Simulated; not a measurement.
We consider cubic ReO3, described by BLYP (PAW).

From the output:

```
Crystal: 4 atoms, lattice volume = 55.097 Å³
Basis set: ecut = 520 eV, 1503 PW (Γ), exchange–correlation on 60×60×60 points (8 copies of the dense FFT grid, shifted against one another)
Bands: 21, of which v1, the nominal top of the filled ones, is band 17 counted from 1 (16 counted from 0)
Symmetry: 48 space group operations
Space group: Pm-3m (ITA 221), of the structure as read, at distance tolerance 3.8e-5 Å
k-points: 120 of 2744
Functional: x = b88, c = lyp
SCF iter   1: F=—  HF=-12600.490233 eV  |F-HF|=—  |Δ(HF+E_count)|=         —  Δρ=1.80e-2  dr2=1.19e-1
SCF iter   2: F=—  HF=-12600.471575 eV  |F-HF|=—  |Δ(HF+E_count)|=   1.87e-2  Δρ=1.05e-2  dr2=3.27e-2
  ...
SCF iter   6: F=—  HF=-12600.462015 eV  |F-HF|=—  |Δ(HF+E_count)|=   1.37e-6  Δρ=2.67e-6  dr2=7.63e-10
SCF iter   7: F=-12600.462015 eV  HF=-12600.462015 eV  |F-HF|=1.82e-12  |Δ(HF+E_count)|=   1.08e-9  Δρ=3.02e-7  dr2=2.06e-11
SCF 1 converged in 7 iterations: F = -12600.462015 eV  dr2 = 2.06e-11
SCF converged after 7 iterations
Free energy (F): -12600.462015 eV
Internal energy: -12600.450003 eV  (E = F + TS)
E sigma→0 (E₀):  -12600.456009 eV
Fermi energy:    7.790496 eV
--- Forces (eV/Å), atoms counted from 1 ---
  atom   1  Re     0.00000000     0.00000000    -0.00000000
  atom   2  O     -0.00000000    -0.00000000     0.00000000
  atom   3  O      0.00000000     0.00000000    -0.00000000
  atom   4  O      0.00000000     0.00000000     0.00000000
--- Stress (GPa, compression-positive) ---
        0.001263       0.000000       0.000000
        0.000000       0.001263       0.000000
        0.000000       0.000000       0.001263
  P = ⅓ Tr σ = 0.0013 GPa (0.013 kbar)
```

Problem. Write an input file that could have produced this run (the log leaves some choices open).

Solution. This is not unique; one that fits is 
Input:
```yaml
crystal:
  lattice:
    - [3.8051833946, 0.0, 0.0]
    - [0.0, 3.8051833946, 0.0]
    - [0.0, 0.0, 3.8051833946]
  atoms:
    - { symbol: Re, position: [0.0, 0.0, 0.0] }
    - { symbol: O, position: [0.5, 0.0, 0.0] }
    - { symbol: O, position: [0.0, 0.5, 0.0] }
    - { symbol: O, position: [0.0, 0.0, 0.5] }
basis:
  ecutwfc: 520
  ecutrho_ratio: 4
  xc_grid: 2
kpoints:
  mp_grid: { grid: [14, 14, 14] }
hamiltonian:
  xc: blyp
  dispersion: none
  pseudopotentials: { kind: paw }
scf:
  occupations: { method: fermi_dirac, width: 0.05 }
  convergence: { dr2_threshold: 0.0000000004 }
output:
  forces: true
  stress: true
  eigenvalues: true
```

The PAW data were made under PBE.
